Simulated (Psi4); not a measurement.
# AlH2Cl (SMILES [H][Al]([H])[Cl]): BP86/cc-pVQZ (density fitting, sweep point 5)

Aim: the vertical ionisation energy of AlH2Cl at BP86/cc-pVQZ (density fitting, sweep point 5), from 2 runs. 

Program for the calculation: Psi4 1.11.

### Step 1. Starting point

AlH2Cl has 4 atoms, charge 0, and is taken as a singlet. SMILES: `[H][Al]([H])[Cl]`. Geometry: a GFN2-xTB relaxation, a rough one for these elements and not checked as a minimum.

Bond lengths: Al1–Cl4 2.014 Å, Al1–H2 1.538 Å, Al1–H3 1.538 Å. Angles: H2–Al1–Cl4 121.9°, H3–Al1–Cl4 121.9°, H2–Al1–H3 116.1°.

### Step 2. A single-point energy at BP86/cc-pVQZ (density fitting, sweep point 5)

File alclh2.dat:

```
memory 1600 mb

molecule geom {
  0 1
  Al     0.049780     0.082930    -0.002200
  H      1.587020     0.109500     0.013310
  H     -0.651090     1.451440    -0.019500
  Cl    -0.985710    -1.643880     0.008400
  symmetry c1
}

set puream true
set scf_type df
set dft_radial_points 99
set dft_spherical_points 590

result = energy("bp86/cc-pVQZ")
```

Run with:

```console
$ psi4 -i alclh2.dat -o alclh2.out -n 1
```

alclh2.out:

```text
[...]
  Running in c1 symmetry.
[...]
  Nuclear repulsion =   73.011449274731433
[...]
  Multiplicity = 1
[...]
  Nalpha       = 16
  Nbeta        = 16
[...]
    Number of basis functions: 178
[...]
   @DF-RKS iter   1:  -703.88577239421488   -1.94835e-01   2.31928e-03 DIIS/ADIIS
[...]
   @DF-RKS iter   7:  -703.97783178836232   -5.92327e-07   6.65430e-07 DIIS
[...]
    Orbital Energies [Eh]
    ---------------------
    Doubly Occupied:
       1A   -100.755729     2A    -55.444008     3A     -9.191566
       4A     -7.011597     5A     -7.009331     6A     -7.007876
       7A     -3.961272     8A     -2.569747     9A     -2.562024
      10A     -2.559173    11A     -0.758002    12A     -0.405794
      13A     -0.327817    14A     -0.318762    15A     -0.315947
      16A     -0.268295
[...]
  @DF-RKS Final Energy:  -703.97783178836232
   => Energetics <=
    Nuclear Repulsion Energy =             73.0114492747314330
    One-Electron Energy =               -1119.1543140237035914
    Two-Electron Energy =                 389.8944421355065515
    DFT Exchange-Correlation Energy =     -47.7294091748966878
    Empirical Dispersion Energy =           0.0000000000000000
    VV10 Nonlocal Energy =                  0.0000000000000000
    Total Energy =                       -703.9778317883623231
[...]
 Multipole Moments:
 ------------------------------------------------------------------------------------
     Multipole            Electronic (a.u.)      Nuclear  (a.u.)        Total (a.u.)
 ------------------------------------------------------------------------------------
 L = 1.  Multiply by 2.5417464519 to convert [e a0] to [Debye]
 Dipole X            :         -1.6457695            1.7497338            0.1039643
 Dipole Y            :         -2.7450372            2.9182085            0.1731713
 Dipole Z            :          0.0067938           -0.0115667           -0.0047729
 Magnitude           :                                                    0.2020388
[...]
```

Wall time 11 s (1 thread of Intel Xeon Platinum 8559C (Emerald Rapids), shared host); peak memory 1.3 GiB.

### Step 3. The doublet cation at the same level

Changes to alclh2.dat since step 2:

```diff
@@ -2,4 +2,4 @@
 
-molecule geom {
-  0 1
+molecule {
+  1 2
   Al     0.049780     0.082930    -0.002200
@@ -11,2 +11,4 @@
 
+set basis cc-pVQZ
+set reference uks
 set puream true
@@ -15,3 +17,4 @@
 set dft_spherical_points 590
+set maxiter 150
 
-result = energy("bp86/cc-pVQZ")
+energy("bp86")
```

Run with:

```console
$ psi4 alclh2.dat alclh2.out -n 1
```

alclh2.out:

```text
[...]
  Running in c1 symmetry.
[...]
  Nuclear repulsion =   73.011449274731433
[...]
  Multiplicity = 2
[...]
  Nalpha       = 16
  Nbeta        = 15
[...]
    Number of basis functions: 178
[...]
   @DF-UKS iter   1:  -703.49315622440668    1.97781e-01   1.73152e-03 DIIS/ADIIS
[...]
   @DF-UKS iter   9:  -703.58746960882399   -3.34300e-08   6.64012e-07 DIIS
[...]
   @S^2 Observed:                7.552701738E-01
[...]
    Orbital Energies [Eh]
    ---------------------
    Alpha Occupied:
       1A   -101.023404     2A    -55.720372     3A     -9.456084
       4A     -7.278501     5A     -7.274615     6A     -7.271382
       7A     -4.235742     8A     -2.842814     9A     -2.836529
      10A     -2.835614    11A     -1.012625    12A     -0.670930
      13A     -0.591294    14A     -0.586741    15A     -0.553768
      16A     -0.550305
    Alpha Virtual:
      17A     -0.310893    18A     -0.252532    19A     -0.202204
      20A     -0.174699    21A     -0.135698    22A     -0.132210
      23A     -0.102808    24A     -0.097439    25A     -0.086917
[...]
  @DF-UKS Final Energy:  -703.58746960882399
   => Energetics <=
    Nuclear Repulsion Energy =             73.0114492747314330
    One-Electron Energy =               -1110.6937951978636647
    Two-Electron Energy =                 381.5077211153865164
    DFT Exchange-Correlation Energy =     -47.4128448010781653
    Empirical Dispersion Energy =           0.0000000000000000
    VV10 Nonlocal Energy =                  0.0000000000000000
    Total Energy =                       -703.5874696088239943
[...]
 Multipole Moments:
 ------------------------------------------------------------------------------------
     Multipole            Electronic (a.u.)      Nuclear  (a.u.)        Total (a.u.)
 ------------------------------------------------------------------------------------
 L = 1.  Multiply by 2.5417464519 to convert [e a0] to [Debye]
 Dipole X            :         -0.9000227            1.7497338            0.8497111
 Dipole Y            :         -1.5020439            2.9182085            1.4161647
 Dipole Z            :          0.0012707           -0.0115667           -0.0102960
 Magnitude           :                                                    1.6515561
[...]
```

Run time: 17 s. Hardware: 1 thread of Intel Xeon Platinum 8559C (Emerald Rapids), shared host; peak memory 1.3 GiB.

### Step 4. Results

Level: BP86/cc-pVQZ (density fitting, sweep point 5).

| quantity | value |
| --- | --- |
| singlet AlH2Cl: total energy | -703.97783 Eh |
| singlet AlH2Cl: dipole moment | 0.51 D |
| singlet AlH2Cl: HOMO energy | -7.30 eV |
| singlet AlH2Cl: LUMO energy | -2.34 eV |
| singlet AlH2Cl: HOMO–LUMO gap | 4.96 eV |
| doublet cation: total energy | -703.58747 Eh |
| doublet cation: HOMO energy (highest over α and β) | -14.95 eV |
| doublet cation: LUMO energy (lowest over α and β) | -13.95 eV |
| doublet cation: ⟨S²⟩ | 0.755 |
| vertical ionisation energy (to the doublet cation) | 10.622 eV |

In words: The vertical ionisation energy comes to 10.62 eV (245 kcal/mol). −ε(HOMO) before ionisation, 7.30 eV, is 3.32 eV below this ionisation energy.
